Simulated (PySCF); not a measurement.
Isomers of C14H10, from PBE0-D3(BJ)/def2-SVP geometry optimisation, gas phase (PySCF). One conformer each, no zero-point energy, no frequencies.

Problem. Which is lowest in electronic energy at this level?
A. anthracene, `C1=CC=C2C=C3C=CC=CC3=CC2=C1`: A = 2149, B = 452.5, C = 373.8 MHz, dipole 0.00 D
B. phenanthrene (`c1ccc2c(c1)ccc1ccccc12`): A = 1617, B = 552.8, C = 412.0 MHz, dipole 0.04 D
C. tolan (`C(#Cc1ccccc1)c1ccccc1`): A = 2843, B = 248.1, C = 228.6 MHz, dipole 0.00 D

Solution. B. That is phenanthrene, `c1ccc2c(c1)ccc1ccccc12`, 6.1 kcal/mol below the next.

```json
{"SMILES": "c1ccc2c(c1)ccc1ccccc12", "mapped SMILES": "[cH:1]1[cH:2][cH:3][c:4]2[c:5]([cH:6]1)[cH:7][cH:8][c:9]1[cH:10][cH:11][cH:12][cH:13][c:14]21", "E (Eh)": "-538.54863", "relative (kcal/mol)": "0.0", "relative (kJ/mol)": "0.0", "dipole (D)": "0.04"}
{"SMILES": "c1ccc2cc3ccccc3cc2c1", "mapped SMILES": "[cH:1]1[cH:2][cH:3][c:4]2[cH:5][c:6]3[cH:7][cH:8][cH:9][cH:10][c:11]3[cH:12][c:13]2[cH:14]1", "E (Eh)": "-538.53897", "relative (kcal/mol)": "6.1", "relative (kJ/mol)": "25.4", "dipole (D)": "0.00"}
{"SMILES": "C(#Cc1ccccc1)c1ccccc1", "mapped SMILES": "[C:1](#[C:2][c:3]1[cH:4][cH:5][cH:6][cH:7][cH:8]1)[c:9]1[cH:10][cH:11][cH:12][cH:13][cH:14]1", "E (Eh)": "-538.45681", "relative (kcal/mol)": "57.6", "relative (kJ/mol)": "241.1", "dipole (D)": "0.00"}
```

As drawn, the highest has a C≡C bond, which the lowest lacks.

Run times: 3 timed runs behind this (PBE0-D3(BJ)/def2-SVP geometry optimisation; inputs of 24 atoms) took 2 to 3.2 min of wall time each, on 2 threads of various Intel Xeon processors. The hosts were shared, so the times are rough.
